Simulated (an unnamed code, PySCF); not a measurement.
Gas-phase enthalpy of formation at 298 K, by the atomisation route, of NC1CC1 (SMILES; C3H7N). Geometries: B3LYP-D3(BJ)/def2-TZVP minima from the unnamed code, one conformer each, not searched for the lowest. Cores are frozen in the correlated levels unless marked. Open shells are spin-unrestricted. Spin-orbit coupling is left out. Non-relativistic. CBS(X,Y): correlation extrapolated as X^-3; Hartree-Fock from the larger set. [CCSD(T)-MP2]/basis is that difference in the basis named. Thermal terms are rigid-rotor harmonic-oscillator values from B3LYP-D3(BJ) frequencies (PySCF) at 298.15 K and 1 atm. 1 Eh = 627.5095 kcal/mol.

| species | count | E, RI-MP2/CBS(aug-cc-pVTZ,aug-cc-pVQZ)+[CCSD(T)-MP2]/aug-cc-pVTZ (unnamed code) (Eh) | E, PBE/def2-TZVPD (unnamed code) (Eh) | measured ΔHf at 0 K (kcal/mol) | H(298) - H(0) of the element (kcal/mol) |
|---|---|---|---|---|---|
| NC1CC1 | 1 | -173.03290 | -173.08159 | - | - |
| C atom | 3 | -37.79159 | -37.79605 | 169.98 | 0.25 |
| H atom | 7 | -0.49995 | -0.49962 | 51.63 | 1.01 |
| N atom | 1 | -54.53190 | -54.53224 | 112.53 | 1.04 |

Molecule: zero-point energy 61.82, H(298) - H(0) 3.39 kcal/mol. The route leaves out scalar relativity and anharmonic zero-point terms, the atoms' spin-orbit terms, and in the frozen-core level the core correlation. Atomic data: G2/97 table in ASE.

Question: Work out De, D0 and ΔHf at 0 and 298 K at both levels, and their errors against the measured value.

Answer: 
The atoms' values sum to 983.88 (0 K) and 8.86 (thermal), in kcal/mol.
- RI-MP2/CBS(aug-cc-pVTZ,aug-cc-pVQZ)+[CCSD(T)-MP2]/aug-cc-pVTZ: De = 1020.69; D0 = 1020.69 - 61.82 = 958.87; ΔHf(0 K) = 983.88 - 958.87 = 25.01; ΔHf(298 K) = 25.01 + 3.39 - 8.86 = 19.54; error +1.1.
- PBE/def2-TZVPD: De = 1044.09; D0 = 1044.09 - 61.82 = 982.27; ΔHf(0 K) = 983.88 - 982.27 = 1.61; ΔHf(298 K) = 1.61 + 3.39 - 8.86 = -3.86; error -22.3.
Measured: 18.4 kcal/mol (CRC Handbook, as tabulated in the package chemicals). This is an older compilation, not checked against later work.
